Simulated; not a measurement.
in.yaml

```yaml
crystal:
  periodic: [false, false, false]
  atoms:
    - {symbol: N, position_ang: [0.000000, -0.424325, 1.210618]}
    - {symbol: Mg, position_ang: [0.000000, -0.082612, -2.856050]}
    - {symbol: H, position_ang: [0.000000, 0.506937, 1.645432]}
basis:
  gaussian: {orbitals: STO-3G}
magnetization: {spin_polarized: false}
correlation: {method: ccsd_t, electrons: outside_noble_gas}
scf: {omitted_lower_state_checks: [cluster_reference]}
output: {forces: true}
```

```sh
$ dft run in.yaml --threads 1 --pin off --events-out ev --progress --plain --max-ram 2393MiB
```

Log:

```
these checks for a lower state are left out or cut short: cluster_reference
154 factors; integrals over basis functions are off by at most 5.8e-5 eV
mean field evaluation 1: about -6801.6026 eV, gradient 3.8e1 eV
mean field evaluation 2: about -6801.6181 eV, gradient 3.8e1 eV
mean field evaluation 4: about -6803.3347 eV, gradient 2.9e1 eV
mean field evaluation 8: about -6833.7556 eV, gradient 6.2e0 eV
mean field evaluation 16: about -6833.8894 eV, gradient 1.9e-6 eV
mean field evaluation 32: about -6833.8927 eV, gradient 5.0e-4 eV
mean field evaluation 64: about -6833.8894 eV, gradient 2.1e-6 eV
mean field evaluation 96: about -6833.8894 eV, gradient 1.2e-6 eV
mean field -6833.89269956 eV, -251.1409245299 hartree, gradient 2.5e-6 eV, S^2 0.000000; 8 other end points of the search recorded, 0 dependent functions left out; unrestricted orbitals would lower it
6 core orbitals not correlated: weight in the atoms' cores, before any rotation towards them, 1.000 or more for the frozen orbitals, at most 0.000 for the correlated occupied ones
reference -6833.89269956 eV, -251.1409245299 hartree; 4, 4 occupied and 5, 5 virtual orbitals, 154 factors
second order -1.25384675 eV of doubles, -0.00000000 eV of singles
cycle   1  -1.77280261 eV  change   -5.2e-1 eV  update   7.6e-2
cycle   2  -2.16647774 eV  change   -3.9e-1 eV  update   3.8e-2
...
cycle   1  -2.63934603 eV  update   6.6e-8
cycle   2  -2.63934590 eV  change    1.4e-7 eV  update   3.2e-8
cycle   3  -2.63934591 eV  change   -1.5e-8 eV  update   1.7e-8
cycle   4  -2.63934593 eV  change   -1.8e-8 eV  update   1.7e-8
cycle   5  -2.63934596 eV  change   -2.5e-8 eV  update   1.5e-8
cycle   6  -2.63934603 eV  change   -7.6e-8 eV  update   1.3e-8
cycle   7  -2.63934610 eV  change   -6.5e-8 eV  update   9.2e-9
cycle   8  -2.63934613 eV  change   -3.3e-8 eV  update   5.5e-9
cycle   9  -2.63934614 eV  change   -1.4e-8 eV  update   3.1e-9
cycle  10  -2.63934615 eV  change   -4.3e-9 eV  update   1.7e-9
perturbative correction -0.00131424 eV, -0.0000482973 hartree
WARN: these amplitudes may be one of several solutions (largest doubles amplitude 1.00, level shift 0.00 eV)
the calculation of the forces begins
Total energy: -6836.53335994 eV, -251.2379670091 hartree
Atom 0 at     0.000000    -0.424325     1.210618 Å, force     0.000000    -3.758610    -1.763850 eV/Å
Atom 1 at     0.000000    -0.082612    -2.856050 Å, force     0.000000    -0.000680     0.008906 eV/Å
Atom 2 at     0.000000     0.506937     1.645432 Å, force    -0.000000     3.759289     1.754943 eV/Å
Dipole moment:    -0.000000     0.226843     0.111296 e Å
Checks for a lower state left out: cluster_reference
```

Forces (eV/Å):
```
N    0.000 -3.759 -1.764
Mg   0.000 -0.001  0.009
H    0.000  3.759  1.755
```

Ran on 1 thread of Arm Neoverse V2, shared host: 0.24 s wall, 0.18 GiB peak host memory.
